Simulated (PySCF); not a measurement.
# C4H6O2: a tour of settings, part 2 of 2

PySCF 2.14.0. Atoms count from 0. The steps go on from the part before.

## Step 5: Nuclear shieldings: HCTH407/pcSseg-1

Job settings and geometry (Å):

```
{"job": {"kind": "nmr", "xc": "HCTH407", "basis": "pcSseg-1", "pop": true, "scf": {"damp": 0.3}, "grid": 4}, "charge": 0, "multiplicity": 1}
C     -1.882070    -0.190201    -0.254930
C     -0.430611    -0.229791     0.191037
O      0.320831     0.598222    -0.671834
C      1.666827     0.653058    -0.375120
C      2.284319     0.036108     0.588015
O      2.896167    -0.492496     1.435969
H     -2.484789    -0.821117     0.391794
H     -1.964070    -0.544449    -1.278772
H     -2.255039     0.829274    -0.209977
H     -0.039604    -1.258395     0.152012
H     -0.332142     0.128246     1.227641
H      2.221379     1.290855    -1.045343
```

With the program's defaults for keys left out, this is: GIAO HCTH407/pcSseg-1 NMR shielding, non-relativistic, gas phase.

The log of the run:

```text
damping 0.30 in the first 6 cycles
final grid: 265200 points
cycle   1  E = -306.1773317526  dE =  8.223e-01  |g| = 9.217e-01  |ddm| = 3.140e+00
cycle   2  E = -306.0277645184  dE =  1.496e-01  |g| = 1.291e+00  |ddm| = 1.519e+00
cycle   3  E = -305.7860897272  dE =  2.417e-01  |g| = 1.709e+00  |ddm| = 1.813e+00
cycle   4  E = -304.4808294358  dE =  1.305e+00  |g| = 2.923e+00  |ddm| = 3.179e+00
cycle   5  E = -304.0705589444  dE =  4.103e-01  |g| = 3.376e+00  |ddm| = 3.929e+00
cycle   6  E = -291.9979128303  dE =  1.207e+01  |g| = 5.740e+00  |ddm| = 7.935e+00
cycle   7  E = -231.0894122448  dE =  6.091e+01  |g| = 1.589e+01  |ddm| = 3.418e+01
cycle   8  E = -287.9255791247  dE = -5.684e+01  |g| = 7.292e+00  |ddm| = 3.027e+01
cycle   9  E = -301.9331754282  dE = -1.401e+01  |g| = 3.969e+00  |ddm| = 2.062e+01
cycle  10  E = -304.8295037862  dE = -2.896e+00  |g| = 2.597e+00  |ddm| = 3.976e+00
cycle  11  E = -306.0232162177  dE = -1.194e+00  |g| = 1.105e+00  |ddm| = 2.570e+00
cycle  12  E = -306.2926314858  dE = -2.694e-01  |g| = 4.693e-01  |ddm| = 1.375e+00
cycle  13  E = -306.3281384533  dE = -3.551e-02  |g| = 2.672e-01  |ddm| = 5.159e-01
cycle  14  E = -306.3419275540  dE = -1.379e-02  |g| = 6.824e-02  |ddm| = 1.965e-01
cycle  15  E = -306.3429581982  dE = -1.031e-03  |g| = 2.092e-02  |ddm| = 7.047e-02
cycle  16  E = -306.3430420684  dE = -8.387e-05  |g| = 7.610e-03  |ddm| = 1.743e-02
cycle  17  E = -306.3430552052  dE = -1.314e-05  |g| = 1.195e-03  |ddm| = 6.389e-03
cycle  18  E = -306.3430555409  dE = -3.358e-07  |g| = 2.804e-04  |ddm| = 1.017e-03
cycle  19  E = -306.3430555623  dE = -2.132e-08  |g| = 4.628e-05  |ddm| = 3.432e-04
cycle  20  E = -306.3430555627  dE = -4.020e-10  |g| = 1.443e-05  |ddm| = 3.912e-05
converged SCF energy = -306.3430555627

GIAO shielding tensors (ppm)
atom      isotropic    diamagn.    paramagn.     s11        s22        s33       span
  0 C      164.983     245.981     -80.998    148.273    164.089    182.587     34.314
  1 C      112.945     248.780    -135.834     78.053     95.728    165.055     87.002
  2 O      331.959     395.800     -63.840    198.963    267.196    529.719    330.755
  3 C       98.634     250.712    -152.079     15.241    113.312    167.348    152.107
  4 C      -72.683     261.279    -333.963   -122.088    -77.411    -18.551    103.537
  5 O     -218.709     402.379    -621.087   -606.709   -260.586    211.169    817.877
  6 H       30.568      28.808       1.760     26.829     27.961     36.914     10.085
  7 H       30.081      29.471       0.610     26.633     28.342     35.268      8.635
  8 H       30.080      29.455       0.625     26.632     28.338     35.270      8.638
  9 H       28.338      32.966      -4.628     24.088     28.294     32.632      8.545
 10 H       28.339      32.942      -4.603     24.091     28.294     32.631      8.540
 11 H       24.969      27.649      -2.680     17.320     22.929     34.658     17.338
```

It took 61 s on 1 thread of Intel Xeon at 2.70GHz, shared host.

In short: δ C4 256.3, C3 85.0, C1 70.7, C0 18.7, H11 6.70, H9 3.33 ppm (means over like atoms).

## Step 6: TDDFT and polarisability: HSE06/6-31G-J in benzene

Settings changed since step 5:

```diff
@@ -1,2 +1,2 @@
-{"job": {"kind": "nmr", "xc": "HCTH407", "basis": "pcSseg-1", "pop": true, "scf": {"damp": 0.3}, "grid": 4}, "charge": 0, "multiplicity": 1}
+{"job": {"kind": "uv", "xc": "HSE06", "basis": "6-31G-J", "solvent": "benzene", "nstates": 12, "ntriplets": 5, "tda": false}, "charge": 0, "multiplicity": 1}
 C     -1.882070    -0.190201    -0.254930
```

Level: TDDFT HSE06/6-31G-J, vertical, IEF-PCM benzene (non-equilibrium linear response), core orbitals frozen in the response.

The log of the run:

```text
coarse grid: 10240 points
cycle   1  E = -305.9733895329  dE =  1.009e+00  |g| = 7.918e-01  |ddm| = 3.418e+00
cycle   2  E = -305.5410093098  dE =  4.324e-01  |g| = 1.702e+00  |ddm| = 2.116e+00
cycle   3  E = -306.0885092632  dE = -5.475e-01  |g| = 2.329e-01  |ddm| = 1.446e+00
cycle   4  E = -306.0993099065  dE = -1.080e-02  |g| = 9.373e-02  |ddm| = 2.944e-01
cycle   5  E = -306.1009939951  dE = -1.684e-03  |g| = 2.622e-02  |ddm| = 1.014e-01
cycle   6  E = -306.1011505294  dE = -1.565e-04  |g| = 4.734e-03  |ddm| = 2.539e-02
cycle   7  E = -306.1011554540  dE = -4.925e-06  |g| = 1.138e-03  |ddm| = 4.594e-03
final grid: 99480 points
cycle   8  E = -306.0462777222  dE = -1.366e-04  |g| = 7.132e-03  |ddm| = 2.799e-02
cycle   9  E = -306.0462626594  dE =  1.506e-05  |g| = 1.049e-02  |ddm| = 1.312e-02
cycle  10  E = -306.0462851885  dE = -2.253e-05  |g| = 3.302e-03  |ddm| = 1.007e-02
cycle  11  E = -306.0462872487  dE = -2.060e-06  |g| = 7.932e-04  |ddm| = 2.924e-03
cycle  12  E = -306.0462873611  dE = -1.124e-07  |g| = 2.810e-04  |ddm| = 7.492e-04
cycle  13  E = -306.0462873757  dE = -1.454e-08  |g| = 4.939e-05  |ddm| = 2.849e-04
cycle  14  E = -306.0462873763  dE = -5.974e-10  |g| = 1.092e-05  |ddm| = 6.405e-05
converged SCF energy = -306.0462873763

Static polarisability (au): isotropic 49.433, principal 33.426 46.383 68.489

Singlet excitations
state   eV       nm        f      main configurations
  1   2.3154    535.5   0.00027   H->L 0.99
  2   6.0470    205.0   0.00002   H-1->L 0.97
  3   6.7354    184.1   0.00073   H-2->L 0.98
  4   7.5994    163.1   0.10031   H->L+1 0.67, H-4->L 0.22
  5   7.7320    160.4   0.02909   H->L+2 0.74, H->L+3 0.24
  6   7.8797    157.3   0.00063   H-3->L 0.85, H-7->L 0.10
  7   8.0022    154.9   0.00079   H->L+3 0.73, H->L+2 0.23
  8   8.2757    149.8   0.07294   H-4->L 0.44, H-5->L 0.35, H->L+1 0.12
  9   8.4617    146.5   0.00192   H->L+4 0.93
 10   8.5794    144.5   0.14717   H-5->L 0.62, H-4->L 0.32
 11   8.8203    140.6   0.00079   H-7->L 0.83, H-3->L 0.10
 12   9.1931    134.9   0.02610   H->L+5 0.97

Triplet excitations (Tamm-Dancoff, eV): 1.8378 5.0746 5.8421 6.3745 6.4743
```

Run time: 16 s. Hardware: 1 thread of Intel Xeon at 2.70GHz, shared host.

This run: HOMO -5.59 eV, LUMO -1.99 eV; lowest singlet 2.32 eV.

## Step 7: Run by run: NMR shifts

Shifts (ppm) of some atoms, chosen among heavy atoms and hydrogens apart, means over like atoms, with basis size and wall time:

```
             run     C4    C3    C1   H11    H9     O5     O2  functions  time
   PBE0/pcSseg-1  259.5  86.0  68.8  6.91  3.21  578.2  -17.9        132  20 s
HCTH407/pcSseg-1  256.3  85.0  70.7  6.70  3.33  552.9    2.2        132  61 s
```

## Step 8: Comparing the runs: electronic excitations

Excitations and ground-state properties, with basis size and wall time:

```
                     run  lowest singlet (eV)  brightest (eV)      f  gap (eV)  α (Å³)  μ (D)  functions  time
          PBE0/def2-SVPD                 2.43            5.64  0.019      4.52    8.30   1.32        174  26 s
HSE06/6-31G-J in benzene                 2.32            8.58  0.147      3.59    7.33   1.33         96  16 s
```

## Step 9: Summary of results

This closing draws on all 2 parts.

| quantity | value |
| --- | --- |
| ¹³C shifts against TMS (PBE0/pcSseg-1) | 259.5, 86.0, 68.8, 18.2 ppm |
| ¹H shifts against TMS (PBE0/pcSseg-1, means over atoms taken as alike) | 6.91, 3.21, 1.43 ppm |
| ¹⁷O shifts against H2O (PBE0/pcSseg-1) | 578.2, -17.9 ppm |
| surface potential, least and greatest | -1.06 V and 1.27 V |
| lowest singlet (PBE0/def2-SVPD) | 2.43 eV (509 nm), f = 0.000 |
| brightest single state of those computed | state 2, 5.64 eV, f = 0.019 |
| lowest triplet | 1.95 eV |
| largest coupling of the table (mPW1PW91/def2-TZVP) | ¹J(C,H) C3–H11, 186.6 Hz |
| range of the shift of O5 | 552.9 to 578.2 ppm |
| range of the lowest singlet | 2.32 to 2.43 eV |

What this shows: Single values in the summary come from the first run of each kind that ended normally (PBE0/pcSseg-1; PBE0/def2-SVPD; mPW1PW91/def2-TZVP), which need not be the best level. At PBE0/pcSseg-1: The largest span, 889 ppm, is at O5, where the paramagnetic term is -643 ppm. By nearest atom (PBE0/pcSseg-1), the HOMO sits on C3 28 %; O2, O5 about 22 % each and the LUMO on C4 45 %; O5 28 %. The first singlet state (HOMO→LUMO 0.99) lies at 2.43 eV and is dark; of the 6 states computed, the strongest absorption comes from state 2 at 5.64 eV. The lowest triplet lies 0.49 eV below the lowest singlet (triplets in Tamm-Dancoff, singlets in full TDDFT). In the run at mPW1PW91/def2-TZVP, the largest coupling of the table is C3–H11, 186.6 Hz, of which the Fermi-contact term gives 185.5 Hz. Couplings across rotatable bonds belong to this one conformer; where others are populated, the observed values are averages. Across the 2 runs the shift of O5 moves most, between 552.9 (HCTH407/pcSseg-1) and 578.2 ppm (PBE0/pcSseg-1). The lowest singlet runs from 2.32 eV (HSE06/6-31G-J in benzene) to 2.43 eV (PBE0/def2-SVPD), while the orbital gap spans 3.59 to 4.52 eV. The lowest state need not be the same one in every run. The runs solved for a few states only, so the brightest column depends on that window. Couplings from bases without tight functions are rough.
